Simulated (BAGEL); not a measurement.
**C4H8O2 (2-methyl-1,3-dioxolane) at 3 levels**

Aim: a comparison of 3 runs (B3LYP/6-31G*, PBE0/6-31G*, RI-MP2/6-31G*) of C4H8O2 (2-methyl-1,3-dioxolane). 

The calculation is run with BAGEL 1.2.2.

1 further run of the same task is left out (set aside as unsound or not needed). Runs told in other sessions of the task aren't counted.

### 1 The structure to begin with

C4H8O2: 14 atoms, total charge 0, spin state singlet. SMILES: `CC1OCCO1`. The shape is that of a PBE0-D4/def2-TZVP optimisation. This is one conformer, not always the lowest.

Bond lengths: C1–C2 1.499 Å, C2–O3 1.401 Å, O3–C4 1.409 Å, C4–C5 1.531 Å, C2–O6 1.412 Å, C5–O6 1.416 Å, C1–H7 1.091 Å, C1–H8 1.091 Å, C1–H9 1.091 Å, C2–H10 1.106 Å, C4–H11 1.098 Å, C4–H12 1.090 Å, C5–H13 1.094 Å, C5–H14 1.095 Å. Some angles: C1–C2–O3 110.9°, C1–C2–O6 110.8°, O3–C2–O6 105.9°, C2–O3–C4 104.3°, O3–C4–C5 103.2°, C4–C5–O6 104.0°, C2–O6–C5 107.6°, C1–C2–H10 111.3°, O3–C2–H10 109.1°, O6–C2–H10 108.7°.

### 2 The energy at B3LYP/6-31G(d) (density fitting with cc-pvqz-jkfit, spherical functions) (run 1)

Contents of calc.json:

```json
{ "bagel": [

{
  "title": "molecule",
  "basis": "6-31gs.json",
  "df_basis": "cc-pvqz-jkfit",
  "angstrom": true,
  "geometry": [
    { "atom": "C", "xyz": [      -0.003450,      -1.525140,      -1.375460 ] },
    { "atom": "C", "xyz": [      -0.284810,      -0.665480,      -0.180160 ] },
    { "atom": "O", "xyz": [       0.889530,      -0.412070,       0.541000 ] },
    { "atom": "C", "xyz": [       0.591770,       0.740530,       1.295600 ] },
    { "atom": "C", "xyz": [      -0.297700,       1.554300,       0.352640 ] },
    { "atom": "O", "xyz": [      -0.775550,       0.597900,      -0.576540 ] },
    { "atom": "H", "xyz": [       0.375510,      -2.496820,      -1.055720 ] },
    { "atom": "H", "xyz": [       0.738000,      -1.037790,      -2.009810 ] },
    { "atom": "H", "xyz": [      -0.920550,      -1.675350,      -1.946180 ] },
    { "atom": "H", "xyz": [      -1.025480,      -1.140000,       0.489930 ] },
    { "atom": "H", "xyz": [       0.054530,       0.470630,       2.214910 ] },
    { "atom": "H", "xyz": [       1.524720,       1.237490,       1.560580 ] },
    { "atom": "H", "xyz": [       0.264160,       2.320320,      -0.189230 ] },
    { "atom": "H", "xyz": [      -1.130690,       2.031470,       0.878420 ] }
  ]
},

{ "title": "ks", "xc_func": "b3lyp" },

{ "title": "print", "file": "orbitals.molden", "orbitals": true }

]}
```

The basis set 6-31G* is read from a file made from the Basis Set Exchange's data (not shown).

The run is started by

```
BAGEL_NUM_THREADS=1 BAGEL calc.json > calc.out
```

Standard output:

```text
* using 1 threads per process

  ===============================================================
  ===============================================================

  *** Geometry ***

  { "atom" : "C", "xyz" : [     -0.006520,     -2.882097,     -2.599243 ] },
  { "atom" : "C", "xyz" : [     -0.538213,     -1.257575,     -0.340453 ] },
  { "atom" : "O", "xyz" : [      1.680968,     -0.778699,      1.022342 ] },
[... 10 lines of this table left out ...]
  { "atom" : "H", "xyz" : [     -2.136694,      3.838922,      1.659973 ] },

  Number of auxiliary basis functions:     1044

  Since a DF basis is specified, we compute 2- and 3-index integrals:
    o Being stored without compression. Storage requirement is 0.084 GB

  Number of basis functions:      100
  Number of electrons      :       48

    * METHOD: MOLECULE                             1.60

  *** Kohn-Sham DFT ***

    * Removing 30814 points whose weight is below 1.00e-10
    * Grid points: 177870

  === Nuclear Repulsion ===
   264.3014186416

       - DIIS with orbital gradients will be used.

  === KS iteration (b3lyp / 6-31gs.json) ===
      0       -251.76509906          0.15960024           0.91
      1       -195.18004586          0.17981044           0.90
      2       -216.06937019          0.18316251           0.92
[... 19 lines of this table left out ...]
     22       -307.66289063          0.00000001           0.92
    * SCF iteration converged.

    * Permanent dipole moment:
           (    0.041218,    -0.216352,    -0.397533) a.u.

    * METHOD: KS                                  22.79

    * METHOD: PRINT                                0.02

  ===============================================================
```

It took 25 s on 1 thread of Arm Neoverse V1, shared host; peak memory 0.82 GiB.

### 3 A single-point energy at PBE0/6-31G(d) (density fitting with cc-pvqz-jkfit, spherical functions) (run 2)

Contents of calc.json:

```json
{ "bagel" : [

{
  "title" : "molecule",
  "basis" : "6-31gs.json",
  "df_basis" : "cc-pvqz-jkfit",
  "angstrom" : "true",
  "geometry" : [
    { "atom" : "C", "xyz" : [   -0.003450,   -1.525140,   -1.375460 ] },
    { "atom" : "C", "xyz" : [   -0.284810,   -0.665480,   -0.180160 ] },
    { "atom" : "O", "xyz" : [    0.889530,   -0.412070,    0.541000 ] },
    { "atom" : "C", "xyz" : [    0.591770,    0.740530,    1.295600 ] },
    { "atom" : "C", "xyz" : [   -0.297700,    1.554300,    0.352640 ] },
    { "atom" : "O", "xyz" : [   -0.775550,    0.597900,   -0.576540 ] },
    { "atom" : "H", "xyz" : [    0.375510,   -2.496820,   -1.055720 ] },
    { "atom" : "H", "xyz" : [    0.738000,   -1.037790,   -2.009810 ] },
    { "atom" : "H", "xyz" : [   -0.920550,   -1.675350,   -1.946180 ] },
    { "atom" : "H", "xyz" : [   -1.025480,   -1.140000,    0.489930 ] },
    { "atom" : "H", "xyz" : [    0.054530,    0.470630,    2.214910 ] },
    { "atom" : "H", "xyz" : [    1.524720,    1.237490,    1.560580 ] },
    { "atom" : "H", "xyz" : [    0.264160,    2.320320,   -0.189230 ] },
    { "atom" : "H", "xyz" : [   -1.130690,    2.031470,    0.878420 ] }
  ]
},
{
  "title" : "ks",
  "xc_func" : "pbe0"
},
{
  "title" : "print",
  "file" : "orbitals.molden",
  "orbitals" : "true"
}

]}
```

The basis set 6-31G* is read from a file made from the Basis Set Exchange's data (not shown).

The run is started by

```
BAGEL_NUM_THREADS=1 BAGEL calc.json > calc.out
```

Standard output:

```text
* using 1 threads per process

  ===============================================================
  ===============================================================

  *** Geometry ***

  { "atom" : "C", "xyz" : [     -0.006520,     -2.882097,     -2.599243 ] },
  { "atom" : "C", "xyz" : [     -0.538213,     -1.257575,     -0.340453 ] },
  { "atom" : "O", "xyz" : [      1.680968,     -0.778699,      1.022342 ] },
[... 10 lines of this table left out ...]
  { "atom" : "H", "xyz" : [     -2.136694,      3.838922,      1.659973 ] },

  Number of auxiliary basis functions:     1044

  Since a DF basis is specified, we compute 2- and 3-index integrals:
    o Being stored without compression. Storage requirement is 0.084 GB

  Number of basis functions:      100
  Number of electrons      :       48

    * METHOD: MOLECULE                             1.58

  *** Kohn-Sham DFT ***

    * Removing 30814 points whose weight is below 1.00e-10
    * Grid points: 177870

  === Nuclear Repulsion ===
   264.3014186416

       - DIIS with orbital gradients will be used.

  === KS iteration (pbe0 / 6-31gs.json) ===
      0       -251.42191718          0.15925909           0.95
      1       -196.10130394          0.17144070           0.89
      2       -215.72024115          0.18096243           0.89
[... 18 lines of this table left out ...]
     21       -307.31722438          0.00000001           0.89
    * SCF iteration converged.

    * Permanent dipole moment:
           (    0.043682,    -0.220653,    -0.407118) a.u.

    * METHOD: KS                                  21.42

    * METHOD: PRINT                                0.02

  ===============================================================
```

Run time: 23 s. Hardware: 1 thread of Arm Neoverse V1, shared host; peak memory 0.82 GiB.

### 4 The energy at RI-MP2/6-31G(d) (density fitting with cc-pvqz-jkfit, spherical functions) (run 3)

Contents of job.json:

```json
{ "bagel": [

{
  "title": "molecule",
  "basis": "6-31gs.json",
  "df_basis": "cc-pvqz-jkfit",
  "angstrom": "true",
  "geometry": [
    { "atom": "C", "xyz": [   -0.003450,   -1.525140,   -1.375460 ] },
    { "atom": "C", "xyz": [   -0.284810,   -0.665480,   -0.180160 ] },
    { "atom": "O", "xyz": [    0.889530,   -0.412070,    0.541000 ] },
    { "atom": "C", "xyz": [    0.591770,    0.740530,    1.295600 ] },
    { "atom": "C", "xyz": [   -0.297700,    1.554300,    0.352640 ] },
    { "atom": "O", "xyz": [   -0.775550,    0.597900,   -0.576540 ] },
    { "atom": "H", "xyz": [    0.375510,   -2.496820,   -1.055720 ] },
    { "atom": "H", "xyz": [    0.738000,   -1.037790,   -2.009810 ] },
    { "atom": "H", "xyz": [   -0.920550,   -1.675350,   -1.946180 ] },
    { "atom": "H", "xyz": [   -1.025480,   -1.140000,    0.489930 ] },
    { "atom": "H", "xyz": [    0.054530,    0.470630,    2.214910 ] },
    { "atom": "H", "xyz": [    1.524720,    1.237490,    1.560580 ] },
    { "atom": "H", "xyz": [    0.264160,    2.320320,   -0.189230 ] },
    { "atom": "H", "xyz": [   -1.130690,    2.031470,    0.878420 ] }
  ]
},
{ "title": "hf" },
{ "title": "mp2", "ncore": 6 }

]}
```

The basis set 6-31G* is read from a file made from the Basis Set Exchange's data (not shown).

The run is started by

```
BAGEL_NUM_THREADS=1 BAGEL job.json > job.out
```

Standard output:

```text
* using 1 threads per process

  ===============================================================
  ===============================================================

  *** Geometry ***

  { "atom" : "C", "xyz" : [     -0.006520,     -2.882097,     -2.599243 ] },
  { "atom" : "C", "xyz" : [     -0.538213,     -1.257575,     -0.340453 ] },
  { "atom" : "O", "xyz" : [      1.680968,     -0.778699,      1.022342 ] },
[... 10 lines of this table left out ...]
  { "atom" : "H", "xyz" : [     -2.136694,      3.838922,      1.659973 ] },

[... 23 lines left out ...]
    * SCF iteration converged.
[... 1 line left out ...]
    * Permanent dipole moment:
[... 2 lines left out ...]
    * METHOD: HF                                   4.26

  *** RHF ***

  === Nuclear Repulsion ===
   264.3014186416

      * DIIS with orbital gradients will be used.

  === RHF iteration (6-31gs.json) ===
      0       -305.83477804          0.00000000           0.27
    * SCF iteration converged.

    * Permanent dipole moment:
           (    0.078098,    -0.273356,    -0.499609) a.u.

  === DF-MP2 calculation ===

    * freezing 6 orbitals
    * 3-index integral transformation done
    * assembly done

      MP2 correlation energy:   -0.8585842017      0.23

      MP2 total energy:       -306.6933622414

    * METHOD: MP2                                  0.83

  ===============================================================
```

Run time: 6.9 s. Hardware: 1 thread of Arm Neoverse V1, shared host; peak memory 0.28 GiB.

### 5 All runs side by side

```tsv
run	level	frozen core orbitals	energy (Eh)	dipole moment (D)	HOMO energy (eV)	LUMO energy (eV)	wall time
1	B3LYP/6-31G* (density fitting with cc-pvqz-jkfit, spherical functions)	–	-307.662891	1.16	-6.90	2.50	25 s
2	PBE0/6-31G* (density fitting with cc-pvqz-jkfit, spherical functions)	–	-307.317224	1.18	-7.18	2.81	23 s
3	RI-MP2/6-31G* (density fitting with cc-pvqz-jkfit, spherical functions)	6	-306.693362	–	–	–	6.9 s
```

### 6 Results

```
                                          quantity          value
                               run 3: total energy  -306.69336 Eh
run 3: correlation energy (6 core orbitals frozen)     -858.6 mEh
```

In words: Totals of different functionals can't be ranked against each other. All runs together took 55 s, the longest 25 s.
